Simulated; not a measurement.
Molecule: C₃H₉Si, charge 0, multiplicity 2. It need not be the lowest isomer of its formula. SMILES: [CH2][SiH](C)C
Structure (B3LYP-D3(BJ)/def2-TZVP minimum search):
```
Si
H 1 1.4925
C 1 1.8471 2 108.95
H 3 1.0851 1 122.94 2 88.61
H 3 1.0851 4 114.06 1 177.45
C 1 1.8773 2 108.07 3 -119.74
H 6 1.0921 1 111.08 2 61.60
H 6 1.0922 7 107.93 1 -121.89
H 6 1.0922 7 107.80 8 -116.44
C 1 1.8773 2 108.07 3 119.74
H 10 1.0921 1 111.08 2 -61.60
H 10 1.0922 11 107.93 1 121.89
H 10 1.0922 11 107.80 12 116.44
```
Charge 0, spin multiplicity 2.


Quantity: enthalpy of formation at 298 K (from the atomisation energy, B3LYP-D3(BJ)/def2-TZVP harmonic zero-point and thermal terms from the program, and the atoms' enthalpies of formation in the G2/97 table, which holds older values for B and Si; no spin-orbit terms, and no core term in the frozen-core levels), in eV. Correlated levels leave the core frozen unless marked. UHF or UKS for open shells. No spin-orbit coupling. No relativistic terms. The coupled-cluster limit lacks core correlation, which all-electron functionals hold. CBS marks a two-point X^-3 extrapolation of the correlation energy; Hartree-Fock from the larger set.

```tsv
level	program	enthalpy of formation at 298 K (eV)
HF/STO-3G	unnamed code	0.66
```

Predict the CCSD(T)/CBS(cc-pV(T+d)Z,cc-pV(Q+d)Z) result.

0.54 eV
